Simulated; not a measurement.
Consider the isomerisation: `CCCNC` → `CC(C)CN`.

Gas-phase electronic energies from the program, PBE0-D4/def2-TZVP geometries. CCSD(T)/CBS adds triple-zeta CCSD(T) − MP2 to the extrapolated MP2 energy (def2 sets, frozen cores). One conformer a species, not always the lowest.

| species | HF/CBS(def2) energy (Eh) |
| --- | --- |
| `CCCNC` | -212.40657 |
| `CC(C)CN` | -212.41723 |

Question: Work out ΔE.

Answer: ΔE = (-212.41723) − (-212.40657) = -0.01066 Eh = -6.7 kcal/mol. CCSD(T)/CBS gives -8.6 kcal/mol.

Question: What do rigid-rotor, harmonic-oscillator terms from PBE0-D4/def2-TZVP frequencies (298.15 K, 1 bar) make of the CCSD(T)/CBS value? (An estimate is asked.)

Answer: The calculation gave: ΔZPE = -0.2 kcal/mol, ΔH = -8.8 kcal/mol, ΔS = -5 J/(mol·K), ΔG = -8.4 kcal/mol.

Largest T1 diagnostic among the species: 0.009.

Leaving LDA and LC-ωPBE aside and taking each functional with its dispersion term where it has one, the values, not all of them listed here, spread over 1.5 kcal/mol, from PBE-QIDH to BLYP-D4. In def2-TZVPP, CCSD(T) changes the Hartree–Fock value by −1.7 kcal/mol (the triples alone add −0.2 kcal/mol) and MP2 changes it by −2.2 kcal/mol.

Wall-clock times of runs on species here (16 atoms): BLYP-D4/def2-TZVPP single point (2 runs), 1.9 to 2.7 s each; CCSD(T)/def2-TZVPP single point (2 runs), 5.9 to 16 min each. They ran on 4 threads of Intel Xeon Platinum 8581C (where recorded). Some hosts were shared, so the times are rough. The program was a development build.
